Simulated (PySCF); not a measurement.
C₃H₇ (SMILES C[CH]C), doublet, at a GFN2-xTB geometry. Base run: M062X/def2-SVP run with PySCF.

Geometry (Å):
```xyz
10

C     -0.0807     0.5143     0.0020
C      0.0448    -0.1975     1.2909
C      0.0445    -0.1880    -1.2923
H     -0.4636     1.5207     0.0053
H      0.4042     0.4704     2.0741
H      0.4302     0.4789    -2.0640
H     -0.9227    -0.5924     1.6317
H      0.7253    -1.0441     1.2046
H      0.7034    -1.0512    -1.2059
H     -0.9277    -0.5546    -1.6499
```
Charge 0, spin multiplicity 2.
Orbitals are unrestricted.
All else is at PySCF's defaults.
Base energy -118.30895 Eh.

The base run was repeated with changes; each row names its change, and settings that it needs were set with it.

```csv
change,ΔE vs base (eV),<S^2>,SCF cycles,outcome
base,0.00,0.755,10,converged
charge = 1; multiplicity = 3,12.28,2.006,20,converged
charge = -1; multiplicity = 1,1.46,0.000,9,converged
charge = 1; multiplicity = 3; reference = restricted open-shell,12.34,2.000,17,converged
charge = 0; multiplicity = 4,-,-,50,not converged
charge = 2; multiplicity = 2,27.20,0.754,25,converged
charge = 1; multiplicity = 1,(withheld),0.000,9,converged
reference = restricted open-shell,0.05,0.750,9,converged
charge = 0; multiplicity = 6,-,-,50,not converged
charge = 0; multiplicity = 4; reference = restricted open-shell,-,-,50,not converged
```

Task: Fill in the missing entries.

Result: 
- charge = 1; multiplicity = 1, ΔE vs base (eV): 7.59

Open shells are given as the SCF converged; they aren't shown to be the lowest states, and a large step between rows can be another state.

All states are at the same geometry, so the differences are vertical. Another spin state of an ion may lie lower. Anions depend strongly on diffuse functions, and one that lies above the neutral species isn't bound at this level. A row whose <S^2> is well above S(S+1) is a mixture of spin states.
